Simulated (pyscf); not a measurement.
# Insertion: HO–AsH₂ + silylene (SiH₂) [singlet] → HO–SiH₂–AsH₂

Gas phase, singlet surface, charge 0. Bonds broken: As1–O2. Bonds formed: As1–Si6, O2–Si6. PySCF, gas phase, ωB97X-D3(BJ)/def2-SVP geometries. Correlated levels are frozen-core, on RHF or UHF. ΔMP2 is the change of the MP2 total energy from the triple- to the quadruple-zeta basis.

Transition state (Å):

```xyz
8

As    -0.1716     1.5694     0.6274
O      0.1304    -0.3836     0.1389
H      0.8444     1.7688    -0.5385
H     -1.3456     1.8268    -0.2956
H      1.0227    -0.7631     0.0962
Si    -1.1674    -0.7608     1.3982
H     -1.8549    -1.9817     0.8308
H     -0.3434    -1.3919     2.4991
```

One imaginary mode, 332i cm⁻¹; descent along it reached the two sides named, in the forms told below.

```
bond     change  reactant side (Å)  saddle  product side
-------  ------  -----------------  ------  ------------
As1–O2   breaks              1.873   2.036           3.2
As1–Si6   forms                3.1     2.6         2.340
O2–Si6    forms              1.993   1.847         1.671
```

Electronic energies relative to the separated reactants (kcal/mol):

| level | barrier | reaction energy | reverse barrier |
|---|---|---|---|
| ωB97X-D3(BJ)/def2-TZVP | -19.7 | -96.8 | 77.1 |
| PBE/def2-TZVP | -23.2 | -89.4 | 66.2 |
| r²SCAN/def2-TZVP | -23.8 | -96.3 | 72.5 |
| B3LYP-D3(BJ)/def2-TZVP | -18.6 | -89.5 | 70.9 |
| PBE0-D3(BJ)/def2-TZVP | -22.1 | -94.4 | 72.3 |
| M06-2X/def2-TZVP | -17.5 | -89.7 | 72.2 |
| ωB97M-D3(BJ)/def2-TZVP | -15.2 | -88.7 | 73.5 |
| HF/def2-TZVP | -0.8 | -86.0 | 85.2 |
| MP2/def2-QZVPP | -17.9 | -97.1 | 79.2 |
| CCSD/def2-TZVPP | -10.8 | -88.6 | 77.7 |
| CCSD(T)/def2-TZVPP | -14.1 | -89.4 | 75.3 |
| CCSD(T)/def2-TZVPP + ΔMP2(QZVPP) | -15.0 | -91.1 | 76.1 |

With CCSD(T)/def2-TZVPP + ΔMP2(QZVPP) energies and thermal terms (ideal gas, 1 atm, RRHO with modes under 100 cm⁻¹ raised to 100, one conformer, R ln 2 for rigid chiral ones), in kcal/mol:

```tsv
T (K)	ΔH‡	ΔG‡	ΔH	ΔG
298	-13.7	-2.7	-88.2	-77.9
600	-13.5	8.4	-87.5	-67.7
900	-13.0	19.2	-86.6	-57.9
1200	-12.5	29.9	-85.6	-48.5
```

On the reactant side the descent ends in an adduct with a O–Si contact, 22.4 kcal/mol under the separated species and 2.7 kcal/mol under the saddle at ωB97X-D3(BJ)/def2-TZVP. At every level shown the saddle geometry lies under the separated reactants, which points to a path from their complex (located at ωB97X-D3(BJ) alone). The other levels are single points on the ωB97X-D3(BJ) geometries; their own saddles were not sought. What is counted as formed (O–Si) is already present as a longer contact in the reactant adduct; forming that adduct is a step of its own. One saddle was located; it need not be the lowest between these sides. The CCSD(T) − MP2 part came from the unnamed code, without density fitting, on the same reference. The frozen core leaves the outer d or s,p core shells of the metals and heavy elements correlated in the MP2 and CC values, and def2-TZVPP describes them poorly, which can shift differences by a few kcal/mol. Elements up to Kr have no core potential and no relativistic terms here.
